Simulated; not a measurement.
## Sn₂SbS₂I₃ (Cmcm, No. 63; cell taken from a computed entry)

These are PBEsol+SOC (plane waves, PAW) values and carry that method's errors.

Settings: plane-wave cutoff 520 eV, 8×8×2 k mesh (along the axes of the cell as run), Fermi–Dirac smearing 0.01 eV, PAW data made under PBE.

Cell (relaxed with PBEsol):

Sn2I3S2Sb is modelled in the orthorhombic space group Cmcm (No. 63), Pearson symbol oS32. Cell: a = 4.2409 Å, b = 13.8616 Å, c = 15.7710 Å, α = β = γ = 90.00°. Sn on 8f is surrounded by 3 S at 2.613–2.710 Å and 2 I at 3.399 Å (no clear gap to further neighbours). Sb on 4c has 2 S at 2.778 Å and 2 I at 3.012 Å and 4 I at 3.374 Å. S on 8f is surrounded by 3 Sn at 2.613–2.710 Å and 1 Sb at 2.778 Å (tetrahedral). I1 on 8f sees 2 Sb at 3.374 Å and 2 Sn at 3.399 Å. I2 on 4c sees 2 Sb at 3.012 Å (bent). (Neighbours: up to the widest gap in distance over summed covalent radii, below 1.35, at either atom; cation-cation and far metal-metal contacts left out.)
(The calculation used a cell of 16 atoms; values per cell refer to that cell.)

```yaml
band_gap: 0.47 eV
smallest_direct_gap_on_the_k_points_sampled: 0.49 eV
"Γ–Γ gap": 1.04 eV
```

Note: cell and atoms aren't relaxed at this level. The atoms sit on the ideal Cmcm sites; this structure is understood as an average over polar, lower-symmetry (Cmc2₁) arrangements, whose gap can differ.

Computed values are for the static lattice.
